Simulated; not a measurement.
Atomisation energy of fluorocarbons and fluorinated organics, in kcal/mol, species as SMILES. Conventions: atomisation electronic, to ground-state atoms; no dispersion term unless named; UHF or UKS for open shells; non-relativistic; six Cartesian d functions in 6-31G* and its kin unless marked 5d; valence correlation only; spin-orbit terms left out. CBS(X,Y): correlation extrapolated as X^-3; Hartree-Fock from the larger set. [CCSD(T)-MP2]/basis is that difference in the basis named. Ab initio and DFT rows: single points at B3LYP-D3(BJ) geometries.

RI-MP2/CBS(aug-cc-pVTZ,aug-cc-pVQZ)+[CCSD(T)-MP2]/aug-cc-pVTZ is a level with limits of its own, not a measurement.

The rows were drawn at random among computed neutral closed-shell members with both values; the withheld row is one of them. Species whose geometry shows other bonds than their SMILES are left out. No case is left out for the size of its miss. Left out are saddle points of the reference geometry, anions that the best level run finds unbound, excited spin states, species near biochemistry, 298 K rows of species without real B3LYP wavenumbers, cases with under five habitual levels, runs that failed or that the program found above a lower state of the same kind, table entries that another table contradicts, and a share of species set aside by lot. Sets whose x spans too little, or whose line has r² under 0.6, are not shown. A multiple bond counts once.

| species | bonds (x) | B3LYP/6-31G* | RI-MP2/CBS(aug-cc-pVTZ,aug-cc-pVQZ)+[CCSD(T)-MP2]/aug-cc-pVTZ | second minus first (y) |
|---|---|---|---|---|
| C=CF [fluoroethene] | 5 | 571.4 | 572.8 | 1.4 |
| C=C(F)F [1,1-difluoroethene] | 5 | 586.4 | 585.4 | -1.0 |
| C(C(F)(F)F)=O | 6 | 711.4 | 711.2 | -0.2 |
| FC(F)(F)F [tetrafluoromethane] | 4 | 481.8 | 478.8 | -3.0 |
| FC1(F)OC=C1 [2,2-difluorooxete] | 8 | 825.7 | 829.0 | 3.3 |
| C(/F)=C\F | 5 | 575.2 | 575.0 | -0.2 |

### Question
Fit the last column to a straight line in the number of bonds, and use it to estimate the value at RI-MP2/CBS(aug-cc-pVTZ,aug-cc-pVQZ)+[CCSD(T)-MP2]/aug-cc-pVTZ for C(CC)F, which has 10 bonds and 1013.1 kcal/mol at B3LYP/6-31G*.

### Answer
Means: x 5.500, y 0.050. Sums about the means: Sxx 9.5, Sxy 12.55. Slope b = Sxy/Sxx = 1.321, intercept a = mean y - b·mean x = -7.22; the rows scatter about the line by 1.03 (root mean square), r² = 0.72. A constant correction, the mean of y, would give 1013.1 kcal/mol. Correction a + b·10 = 5.99 kcal/mol. Prediction for C(CC)F: 1019.1 kcal/mol. It lies outside the range of the table, so the fit extrapolates. The value at RI-MP2/CBS(aug-cc-pVTZ,aug-cc-pVQZ)+[CCSD(T)-MP2]/aug-cc-pVTZ is 1015.3 kcal/mol, so the fit misses by +3.8 kcal/mol, against -2.2 kcal/mol without it. The fit is meant for species like these alone.
